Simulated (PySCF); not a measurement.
Simulated outer-valence photoelectron spectrum of `C#C[C@H]1C=C1Cl`. The calculation used EOM-IP-CCSD/aug-cc-pVDZ in PySCF, restricted Hartree–Fock reference, frozen core, non-relativistic, gas phase, PBE0-D3(BJ)/def2-SVP geometry.

Each root has a Gaussian of 0.8 eV full width with its one-hole share as area; cross sections and vibrations are left out, and the highest printed point is 100.

```tsv
ionisation energy (eV)	intensity
8.8	1
9.0	4
9.2	14
9.4	37
9.6	69
9.8	95
10.0	100
10.2	88
10.4	71
10.6	52
10.8	32
11.0	20
11.2	21
11.4	33
11.6	44
11.8	43
12.0	33
12.2	28
12.4	38
12.6	57
12.8	73
13.0	74
13.2	60
13.4	38
13.6	21
13.8	15
14.0	23
14.2	37
14.4	44
14.6	38
14.8	23
15.0	10
15.2	4
15.4	4
15.6	12
15.8	25
16.0	40
16.2	44
16.4	34
16.6	19
16.8	7
17.0	2
17.2	0
```

Task: Where are the maxima, and how many lines lie under the curve?

Result: 5 maxima, at 9.9, 11.7, 12.9, 14.4 and 16.2 eV, from 8 lines. At this width some lines have no maximum of their own.

Task: List the lines with their holes.

Result: 
```tsv
E (eV)	leading hole (HF orbital)	area	Koopmans (eV)
9.80	HOMO	0.96	10.05
9.92	HOMO-1	0.96	10.27
10.47	HOMO-2	0.96	10.64
11.68	HOMO-3	0.95	12.58
12.73	HOMO-4	0.95	13.68
13.12	HOMO-5	0.94	14.27
14.41	HOMO-6	0.94	15.93
16.16	HOMO-7	0.93	17.91
```

The widest gap, 1.75 eV, lies between 14.41 and 16.16 eV. Only orbitals with −ε under 21 eV, eight at most, were ionised, so the high end of the curve may lack lines.

The PySCF run behind this (9 atoms in its input) took 7.4 min on one thread of Arm Neoverse V1, with a peak memory of 3 GiB. The host was shared, so the time is rough.
